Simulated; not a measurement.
A nudged elastic band was laid between two geometries of C2H5O (8 atoms, charge -1, multiplicity 1).

Computed with an electronic-structure code, UKS r2SCANh-D4/6-31G.

```json
{"movable images": "7", "climbing image": "yes", "spring": "5.0 eV/Å²", "optimiser": "quadratic models (default)", "start path": "through a guess of the saddle point", "force threshold": "0.05 eV/Å", "iteration limit": "60", "end points": "relaxed"}
```

Image 0:

```xyz
8
Properties=species:S:1:pos:R:3
C -0.313 0.739 -0.337
C 0.066 -0.743 -0.317
O 0.755 -0.919 1.089
H -0.967 0.933 -1.209
H 0.579 1.384 -0.461
H -0.847 1.155 0.564
H -0.903 -1.292 -0.158
H 1.629 -1.257 0.829
```

Image 8:

```xyz
8
Properties=species:S:1:pos:R:3
C -0.346 1.014 0.026
C -0.318 -0.348 -0.367
O 0.901 -1.413 0.304
H -0.072 -0.534 -1.420
H 0.418 1.694 -0.363
H -0.729 1.273 1.017
H -1.183 -0.952 -0.064
H 1.329 -0.733 0.867
```

Which bonds break or form, and what moves?

Bonds broken: C1–H4. Bonds formed: C2–H4.

Give the energies along the band, and the barrier.

The forces met the threshold. The highest image is number 4 of 0 to 8, 173.0 kJ/mol above the first end and 240.6 kJ/mol above the last; the last end lies 67.6 kJ/mol below the first. A vibrational analysis at the climbing image gives one clearly imaginary mode, 1438i cm⁻¹: a first-order saddle point. The orbitals stay closed-shell, which can raise the energy where a bond breaks towards radicals; this wasn't checked here. Limits of this set-up: no polarisation functions, an anion without diffuse functions, the dipole of an ion depends on the origin.

```csv
image,path coordinate (Å),energy (kJ/mol),C1–H4 (Å),C2–H4 (Å)
0,0.00,0.0,1.11,2.16
1,0.34,4.9,1.10,2.10
2,0.68,39.8,1.10,1.88
3,1.03,118.0,1.15,1.61
4,1.37,173.0,1.33,1.35
5,1.74,100.0,1.62,1.16
6,2.11,-14.2,1.89,1.10
7,2.48,-63.9,2.09,1.10
8,2.86,-67.6,2.14,1.10
```

What is the geometry of the highest image?


```xyz
8
Properties=species:S:1:pos:R:3
C -0.348 0.879 -0.125
C -0.134 -0.595 -0.279
O 0.753 -1.323 0.809
H -0.460 0.236 -1.287
H 0.519 1.496 -0.409
H -0.869 1.341 0.754
H -1.081 -1.137 -0.141
H 1.621 -0.897 0.678
```

What are the harmonic wavenumbers there?

1438i, 227, 411, 504, 639, 834, 889, 1052, 1116, 1232, 1347, 1497, 1600, 1995, 2759, 3016, 3043, 3653 cm⁻¹.

Time of the run: 3.1 min on 1 thread of Arm Neoverse V1, on a shared host, peak memory 0.15 GiB.
